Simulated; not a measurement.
# Nudged elastic band run: C3H5NS

Input:

```yaml
crystal:
  periodic: [false, false, false]
  atoms:
    - { symbol: "N", position_ang: [-1.52195, 0.066089, -0.321742] }
    - { symbol: C, position_ang: [-0.203842, -0.146137, 0.02385] }
    - { symbol: C, position_ang: [0.462763, -1.142648, 0.642139] }
    - { symbol: S, position_ang: [2.111575, -0.4878, 0.409471] }
    - { symbol: C, position_ang: [0.954078, 0.722495, -0.373624] }
    - { symbol: H, position_ang: [-2.184763, -0.543697, 0.14405] }
    - { symbol: H, position_ang: [-1.821449, 1.034701, -0.281155] }
    - { symbol: H, position_ang: [0.170543, -2.079296, 1.116595] }
    - { symbol: H, position_ang: [1.003673, 1.714692, 0.101721] }
    - { symbol: H, position_ang: [1.112572, 0.8105, -1.458504] }
magnetization:
  spin_polarized: true
basis:
  gaussian: { orbitals: def2-SVP }
hamiltonian:
  xc: pbe0
neb:
  order_check: false
  images: 5
  f_tol: 0.05
  max_iterations: 60
  final_atoms:
    - { symbol: "N", position_ang: [-1.67288705, 0.23369203, 0.23006485] }
    - { symbol: C, position_ang: [-0.33311357, 0.05744409, 0.09484995] }
    - { symbol: C, position_ang: [0.45173216, -1.0584247, 0.40071377] }
    - { symbol: S, position_ang: [1.91366913, -0.11927638, 0.1454546] }
    - { symbol: C, position_ang: [0.62084237, 1.03358227, -0.34680373] }
    - { symbol: H, position_ang: [-2.25388451, -0.58948129, 0.31029841] }
    - { symbol: H, position_ang: [-2.08398912, 1.00297606, -0.28089375] }
    - { symbol: H, position_ang: [0.33792918, -2.13685602, 0.46300752] }
    - { symbol: H, position_ang: [0.69574248, 2.04896516, 0.05835493] }
    - { symbol: H, position_ang: [2.40715893, -0.52372222, -1.07224554] }
  initial_path:
    images:
      - { positions_ang: [[-1.52195, 0.066089, -0.321742], [-0.203842, -0.146137, 0.02385], [0.462763, -1.142648, 0.642139], [2.111575, -0.4878, 0.409471], [0.954078, 0.722495, -0.373624], [-2.184763, -0.543697, 0.14405], [-1.821449, 1.034701, -0.281155], [0.170543, -2.079296, 1.116595], [1.003673, 1.714692, 0.101721], [1.112572, 0.8105, -1.458504]] }
      - { positions_ang: [[-1.55490981, 0.06104183, -0.20876895], [-0.26380172, -0.1360824, 0.03492004], [0.4466628, -1.12302656, 0.59138294], [2.09526895, -0.45963854, 0.30443679], [0.89026995, 0.74650937, -0.40246942], [-2.24169122, -0.54731366, 0.21863379], [-1.90473461, 1.0007519, -0.31417543], [0.18877498, -2.05699925, 1.06716009], [0.95243213, 1.73892066, 0.10248672], [1.47492854, 0.72473566, -1.39080557]] }
      - { positions_ang: [[-1.58786961, 0.05599465, -0.09579591], [-0.32376145, -0.12602781, 0.04599008], [0.43056261, -1.10340513, 0.54062687], [2.0789629, -0.43147708, 0.19940258], [0.82646191, 0.77052374, -0.43131483], [-2.29861945, -0.55093032, 0.29321759], [-1.98802021, 0.9668028, -0.34719587], [0.20700697, -2.0347025, 1.01772519], [0.90119126, 1.76314933, 0.10325244], [1.83728508, 0.63897131, -1.32310715]] }
      - { positions_ang: [[-1.62082942, 0.05094748, 0.01717714], [-0.38372117, -0.11597321, 0.05706012], [0.41446241, -1.08378369, 0.48987081], [2.06265685, -0.40331561, 0.09436838], [0.76265386, 0.79453811, -0.46016025], [-2.35554767, -0.55454698, 0.36780138], [-2.07130582, 0.93285371, -0.3802163], [0.22523895, -2.01240574, 0.96829028], [0.84995039, 1.78737799, 0.10401816], [2.19964162, 0.55320697, -1.25540872]] }
      - { positions_ang: [[-1.63818196, 0.11186233, 0.08813971], [-0.36685197, -0.05816744, 0.06965673], [0.42688566, -1.0753307, 0.46015179], [2.01299427, -0.30863587, 0.11139712], [0.71538337, 0.87421949, -0.42237474], [-2.32165995, -0.56619175, 0.34863373], [-2.07553358, 0.95622782, -0.34710878], [0.26280236, -2.05388917, 0.79986269], [0.79854775, 1.87457371, 0.08879708], [2.26881406, 0.19423057, -1.19435433]] }
      - { positions_ang: [[-1.65553451, 0.17277718, 0.15910228], [-0.34998277, -0.00036168, 0.08225334], [0.43930891, -1.0668777, 0.43043278], [1.9633317, -0.21395613, 0.12842586], [0.66811287, 0.95390088, -0.38458924], [-2.28777223, -0.57783652, 0.32946607], [-2.07976135, 0.97960194, -0.31400127], [0.30036577, -2.09537259, 0.63143511], [0.74714511, 1.96176944, 0.07357601], [2.3379865, -0.16474583, -1.13329993]] }
      - { positions_ang: [[-1.67288705, 0.23369203, 0.23006485], [-0.33311357, 0.05744409, 0.09484995], [0.45173216, -1.0584247, 0.40071377], [1.91366913, -0.11927638, 0.1454546], [0.62084237, 1.03358227, -0.34680373], [-2.25388451, -0.58948129, 0.31029841], [-2.08398912, 1.00297606, -0.28089375], [0.33792918, -2.13685602, 0.46300752], [0.69574248, 2.04896516, 0.05835493], [2.40715893, -0.52372222, -1.07224554]] }
```

Command:

```bash
$ dft run input.yaml --threads 2 --pin off --max-ram 3072MiB --backend cpu --events-out ev --progress --plain --runs-dir out
```

Output, in part (warnings, iteration lines, the closing report on the highest movable image, with atoms numbered from 0):

```
NEB end point (image 0): max|allowed force component| = 1.839e-2 eV/Å (the criterion of neb.relax_end_points is 1.000e-2)
NEB end point (image 6): max|allowed force component| = 8.103e-3 eV/Å (the criterion of neb.relax_end_points is 1.000e-2)
NEB iter   1: max|band force component| = 8.408e0 eV/Å  barrier→ = 4.8102 eV  barrier← = 2.3691 eV  Δτ_max = 0.2000 Å  (266 SCF iters)
NEB iter   2: max|band force component| = 3.419e0 eV/Å  barrier→ = 3.1160 eV  barrier← = 0.6748 eV  Δτ_max = 0.2000 Å  (172 SCF iters)
NEB iter   3: max|band force component| = 2.992e0 eV/Å  barrier→ = 2.8946 eV  barrier← = 0.4535 eV  Δτ_max = 0.2000 Å  (171 SCF iters)
NEB iter   4: max|band force component| = 6.012e-1 eV/Å  barrier→ = 2.8642 eV  barrier← = 0.4231 eV  Δτ_max = 0.0833 Å  (168 SCF iters)
NEB iter   5: max|band force component| = 6.015e-1 eV/Å  barrier→ = 2.8339 eV  barrier← = 0.3928 eV  Δτ_max = 0.0414 Å  (168 SCF iters)
NEB iter   6: max|band force component| = 2.438e-1 eV/Å  barrier→ = 2.8217 eV  barrier← = 0.3806 eV  CI = image 4  Δτ_max = 0.0495 Å  (172 SCF iters)
NEB iter   7: max|band force component| = 2.140e-1 eV/Å  barrier→ = 2.8147 eV  barrier← = 0.3736 eV  CI = image 4  Δτ_max = 0.0665 Å  (164 SCF iters)
NEB iter   8: max|band force component| = 2.510e-1 eV/Å  barrier→ = 2.8044 eV  barrier← = 0.3633 eV  CI = image 4  Δτ_max = 0.0330 Å  (172 SCF iters)
NEB iter   9: max|band force component| = 2.462e-1 eV/Å  barrier→ = 2.7978 eV  barrier← = 0.3566 eV  CI = image 4  Δτ_max = 0.0329 Å  (170 SCF iters)
NEB iter  10: max|band force component| = 2.084e-1 eV/Å  barrier→ = 2.7943 eV  barrier← = 0.3532 eV  CI = image 4  Δτ_max = 0.0346 Å  (169 SCF iters)
NEB iter  11: max|band force component| = 5.896e-2 eV/Å  barrier→ = 2.7934 eV  barrier← = 0.3522 eV  CI = image 4  Δτ_max = 0.0488 Å  (163 SCF iters)
NEB iter  12: max|band force component| = 5.501e-2 eV/Å  barrier→ = 2.7932 eV  barrier← = 0.3521 eV  CI = image 4  Δτ_max = 0.0677 Å  (151 SCF iters)
NEB iter  13: max|band force component| = 1.660e-1 eV/Å  barrier→ = 2.7931 eV  barrier← = 0.3520 eV  CI = image 4  Δτ_max = 0.0330 Å  (148 SCF iters)
NEB iter  14: max|band force component| = 9.362e-2 eV/Å  barrier→ = 2.7930 eV  barrier← = 0.3519 eV  CI = image 4  Δτ_max = 0.0678 Å  (150 SCF iters)
NEB iter  15: max|band force component| = 1.004e-1 eV/Å  barrier→ = 2.7930 eV  barrier← = 0.3519 eV  CI = image 4  Δτ_max = 0.0339 Å  (153 SCF iters)
NEB iter  16: max|band force component| = 7.559e-2 eV/Å  barrier→ = 2.7930 eV  barrier← = 0.3519 eV  CI = image 4  Δτ_max = 0.0339 Å  (143 SCF iters)
NEB iter  17: max|band force component| = 8.037e-2 eV/Å  barrier→ = 2.7930 eV  barrier← = 0.3519 eV  CI = image 4  Δτ_max = 0.0170 Å  (147 SCF iters)
NEB iter  18: max|band force component| = 5.910e-2 eV/Å  barrier→ = 2.7930 eV  barrier← = 0.3519 eV  CI = image 4  Δτ_max = 0.0170 Å  (134 SCF iters)
NEB iter  19: max|band force component| = 6.352e-2 eV/Å  barrier→ = 2.7930 eV  barrier← = 0.3519 eV  CI = image 4  Δτ_max = 0.0170 Å  (139 SCF iters)
NEB iter  20: max|band force component| = 6.806e-2 eV/Å  barrier→ = 2.7930 eV  barrier← = 0.3519 eV  CI = image 4  Δτ_max = 0.0170 Å  (139 SCF iters)
NEB iter  21: max|band force component| = 7.799e-2 eV/Å  barrier→ = 2.7930 eV  barrier← = 0.3519 eV  CI = image 4  Δτ_max = 0.0170 Å  (137 SCF iters)
NEB iter  22: max|band force component| = 8.415e-2 eV/Å  barrier→ = 2.7930 eV  barrier← = 0.3519 eV  CI = image 4  Δτ_max = 0.0339 Å  (137 SCF iters)
NEB iter  23: max|band force component| = 1.107e-1 eV/Å  barrier→ = 2.7930 eV  barrier← = 0.3519 eV  CI = image 4  Δτ_max = 0.0680 Å  (144 SCF iters)
NEB iter  24: max|band force component| = 1.939e-1 eV/Å  barrier→ = 2.7930 eV  barrier← = 0.3519 eV  CI = image 4  Δτ_max = 0.0679 Å  (149 SCF iters)
NEB iter  25: max|band force component| = 3.066e-1 eV/Å  barrier→ = 2.7930 eV  barrier← = 0.3519 eV  CI = image 4  Δτ_max = 0.0678 Å  (150 SCF iters)
NEB iter  26: max|band force component| = 2.850e-1 eV/Å  barrier→ = 2.7930 eV  barrier← = 0.3519 eV  CI = image 4  Δτ_max = 0.0656 Å  (144 SCF iters)
NEB iter  27: max|band force component| = 2.547e-1 eV/Å  barrier→ = 2.7930 eV  barrier← = 0.3519 eV  CI = image 4  Δτ_max = 0.0668 Å  (142 SCF iters)
NEB iter  28: max|band force component| = 2.585e-1 eV/Å  barrier→ = 2.7930 eV  barrier← = 0.3519 eV  CI = image 4  Δτ_max = 0.0679 Å  (138 SCF iters)
NEB iter  29: max|band force component| = 2.454e-1 eV/Å  barrier→ = 2.7930 eV  barrier← = 0.3519 eV  CI = image 4  Δτ_max = 0.0656 Å  (143 SCF iters)
NEB iter  30: max|band force component| = 7.298e-2 eV/Å  barrier→ = 2.7930 eV  barrier← = 0.3519 eV  CI = image 4  Δτ_max = 0.1333 Å  (136 SCF iters)
NEB iter  31: max|band force component| = 2.212e-1 eV/Å  barrier→ = 2.7930 eV  barrier← = 0.3519 eV  CI = image 4  Δτ_max = 0.0678 Å  (146 SCF iters)
NEB iter  32: max|band force component| = 2.763e-1 eV/Å  barrier→ = 2.7930 eV  barrier← = 0.3519 eV  CI = image 4  Δτ_max = 0.0340 Å  (149 SCF iters)
NEB iter  33: max|band force component| = 3.411e-1 eV/Å  barrier→ = 2.7930 eV  barrier← = 0.3519 eV  CI = image 4  Δτ_max = 0.0345 Å  (146 SCF iters)
NEB iter  34: max|band force component| = 3.340e-1 eV/Å  barrier→ = 2.7930 eV  barrier← = 0.3519 eV  CI = image 4  Δτ_max = 0.0695 Å  (145 SCF iters)
NEB iter  35: max|band force component| = 1.811e-1 eV/Å  barrier→ = 2.7930 eV  barrier← = 0.3519 eV  CI = image 4  Δτ_max = 0.1305 Å  (149 SCF iters)
NEB iter  36: max|band force component| = 4.229e-1 eV/Å  barrier→ = 2.7930 eV  barrier← = 0.3519 eV  CI = image 4  Δτ_max = 0.0671 Å  (145 SCF iters)
NEB iter  37: max|band force component| = 9.066e-2 eV/Å  barrier→ = 2.7930 eV  barrier← = 0.3519 eV  CI = image 4  Δτ_max = 0.1025 Å  (149 SCF iters)
NEB iter  38: max|band force component| = 2.570e-1 eV/Å  barrier→ = 2.7930 eV  barrier← = 0.3519 eV  CI = image 4  Δτ_max = 0.0504 Å  (150 SCF iters)
NEB iter  39: max|band force component| = 1.607e-1 eV/Å  barrier→ = 2.7930 eV  barrier← = 0.3519 eV  CI = image 4  Δτ_max = 0.1005 Å  (151 SCF iters)
NEB iter  40: max|band force component| = 7.117e-1 eV/Å  barrier→ = 2.7930 eV  barrier← = 0.3519 eV  CI = image 4  Δτ_max = 0.0519 Å  (151 SCF iters)
NEB iter  41: max|band force component| = 5.206e-2 eV/Å  barrier→ = 2.7930 eV  barrier← = 0.3519 eV  CI = image 4  Δτ_max = 0.0307 Å  (150 SCF iters)
NEB iter  42: max|band force component| = 4.667e-2 eV/Å  barrier→ = 2.7930 eV  barrier← = 0.3519 eV  CI = image 4  Δτ_max = 0.0000 Å  (300 SCF iters)
Total energy: -15497.63870288 eV, -569.5277176542 hartree
Atom 0 at    -1.649580     0.179714     0.198999 Å, force    -0.000111     0.000010    -0.000008 eV/Å
Atom 1 at    -0.286451     0.032385     0.179305 Å, force     0.000081    -0.000045    -0.000030 eV/Å
Atom 2 at     0.496363    -1.060032     0.590991 Å, force     0.000103     0.000036    -0.000056 eV/Å
Atom 3 at     2.005120    -0.294199     0.225336 Å, force    -0.000047    -0.000098     0.000128 eV/Å
Atom 4 at     0.689699     0.943099    -0.274385 Å, force    -0.000059     0.000040     0.000016 eV/Å
Atom 5 at    -2.191126    -0.666520     0.072473 Å, force     0.000006    -0.000012     0.000012 eV/Å
Atom 6 at    -2.009767     0.961253    -0.333203 Å, force     0.000052     0.000021    -0.000004 eV/Å
Atom 7 at     0.321609    -2.134773     0.633729 Å, force     0.000004     0.000021     0.000030 eV/Å
Atom 8 at     0.849969     2.007687    -0.100943 Å, force     0.000013    -0.000005    -0.000006 eV/Å
Atom 9 at     1.857365    -0.019716    -1.189502 Å, force    -0.000044     0.000033    -0.000083 eV/Å
Dipole moment:    -0.212589    -0.055229    -0.243000 e Å
```

The run converged. The profile has 2 maxima (images 1, 4) with wells between them (image 2): this band takes more than one step, which may be the mechanism or a detour left from its start path. Neighbouring images differ by up to 1.9 eV, so the band resolves the path poorly. A vibrational analysis at the climbing image gives one clearly imaginary mode, 961i cm⁻¹: a first-order saddle point. The orbitals stay closed-shell, which can raise the energy where a bond breaks towards radicals; this wasn't checked here.

Final band (atoms are numbered from 1 in the order of the input):

```csv
image,path coordinate (Å),energy (eV),C5–H10 (Å),S4–H10 (Å)
0,0.00,0.00,1.10,2.48
1,0.70,0.09,1.10,2.53
2,1.41,0.07,1.10,2.40
3,2.11,0.92,1.15,1.97
4,2.81,2.79,1.77,1.45
5,3.30,2.56,2.22,1.37
6,3.78,2.44,2.48,1.37
```

Run time: 6.1 min on 2 threads of Intel(R) Xeon(R) 6975P-C (Granite Rapids), on a shared host, peak memory 0.32 GiB.
